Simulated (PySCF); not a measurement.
1,3-dithiolane, `C1CSCS1`. The geometry is computed with GFN2-xTB (gas phase).

```
atom  x, y, z in Å
C1    -0.8814    0.7946    0.3912
C2    -0.9617   -0.5858   -0.2214
S3     0.4885   -1.5111    0.3696
C4     1.6099   -0.1905   -0.1367
S5     0.8241    1.4328    0.1826
H6    -1.0902    0.7631    1.4613
H7    -1.5558    1.4977   -0.0954
H8    -1.8538   -1.1201    0.0987
H9    -0.9222   -0.5458   -1.3109
H10    2.5294   -0.2608    0.4381
H11    1.8187   -0.2712   -1.2031
```

**Question.** What is the repulsion energy of the bare nuclei, Σ ZA·ZB/RAB?

**Answer.** 293.89 Eh over 55 pairs, with full nuclear charges and distances in bohr; the largest single term is 45.63 Eh (S3 with S5).

**Question.** Which two atoms are farthest apart?

**Answer.** H8···H10 and H7···H10, 4.480 Å down to 4.479 Å.

**Question.** Work out the bond lengths C1–H6, C2–S3, C2–H8, S3–C4 in Å.

**Answer.** For C1–H6 the difference vector is (-0.2088, -0.0315, 1.0701) Å, of length 1.0907 Å. C1–H6 1.091; C2–S3 1.819; C2–H8 1.088; S3–C4 1.805 Å.

**Question.** Give the dihedral angles H7–C1–C2–H8, H7–C1–S5–C4, C2–S3–C4–H11, H6–C1–C2–H8.

**Answer.** H7–C1–C2–H8 -77° (synclinal); H7–C1–S5–C4 -140° (anticlinal); C2–S3–C4–H11 -82° (synclinal); H6–C1–C2–H8 47° (synclinal). Dihedral signs follow IUPAC: positive where, seen along the central bond, the front bond turns clockwise onto the rear one.

**Question.** What are the angles S5–C1–H6, H8–C2–H9, C2–S3–C4, S3–C4–S5, S3–C4–H10?

**Answer.** From the scalar product of the two bond vectors; for S5–C1–H6 it is -0.5994 Å² over 1.8329 × 1.0907 Å², cos θ = -0.2998. S5–C1–H6 107.4°; H8–C2–H9 110.0°; C2–S3–C4 91.8°; S3–C4–S5 109.5°; S3–C4–H10 109.3°.

**Question.** How far apart are these pairs, which share no bond: C1···S3, C1···H9, C2···H6, C2···H10, S3···S5, S3···H6, H6···H11?

**Answer.** C1···S3 2.682 Å (2 bonds apart); C1···H9 2.167 Å (2 bonds apart); C2···H6 2.160 Å (2 bonds apart); C2···H10 3.568 Å (3 bonds apart); S3···S5 2.969 Å (2 bonds apart); S3···H6 2.976 Å (3 bonds apart); H6···H11 4.078 Å (4 bonds apart).

**Question.** How far are the heavy atoms from their best plane (unweighted least squares)?

**Answer.** 0.250 Å rms; C1 0.21, C2 0.36, S3 0.31, C4 0.20, S5 0.03 Å (magnitudes).

**Question.** Where is the centre of mass (commonest isotopes), and what is the radius of gyration?

**Answer.** Mass 105.991 u; centre at (0.359, -0.021, 0.165) Å; Rg = √(Σ m r²/M) = 1.539 Å. As Ia + Ib + Ic = 2 Σ m r², the three principal moments sum to 501.9 u·Å².

**Question.** Write the matrix of distances between heavy atoms (Å, lower triangle).

**Answer.** 
```
C1    0.000
C2    1.512  0.000
S3    2.682  1.819  0.000
C4    2.731  2.603  1.805  0.000
S5    1.833  2.725  2.969  1.832  0.000
```

Whether it is a minimum is left open (no frequencies). One conformer, not necessarily the lowest.

The PBE0/pcSseg-1 NMR shielding run behind this (11 atoms in its input) took 10 s of wall time on one thread (processor not recorded).
